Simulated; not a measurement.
Basis-set extrapolation for C3H9NO (`CCNCO`) (PBE0-D4/def2-TZVP geometry, frozen core, the Gaussian-basis code of the program). Multiplicity 1, RHF reference.

```json
{"": "HF", "def2-TZVPP": "-248.242648", "def2-QZVPP": "-248.254725"}
{"": "MP2 correlation", "def2-TZVPP": "-0.981673", "def2-QZVPP": "-1.049578"}
{"": "CCSD(T) correlation", "def2-TZVPP": "-1.063213", "def2-QZVPP": "not run"}
```

Energies in hartree. Use E(X) = E(∞) + A·exp(−7.88·√X) for Hartree–Fock and E(X) = E(∞) + B·X^(−2.97) for correlation, with X = 3 and 4, and add CCSD(T) minus MP2 of the smaller set to the MP2 limit.

Q: What is the CCSD(T) energy at the basis-set limit?

A: HF limit: -248.254725 + (-0.012077) × 0.13774 = -248.25639. MP2 limit: -1.049578 + (-0.067905) × 0.74074 = -1.09988. Higher-order term: -1.063213 − (-0.981673) = -0.08154. Total: -249.43781 hartree, 3.59 eV below CCSD(T)/def2-TZVPP.

Wall-clock times of runs on this molecule (14 atoms): PBE0-D4/def2-TZVPP single point, 2.8 s; CCSD(T)/def2-TZVPP single point, 4.4 min. They ran on 4 threads of Arm Neoverse V2. The hosts were shared with other jobs. The program was a development build.
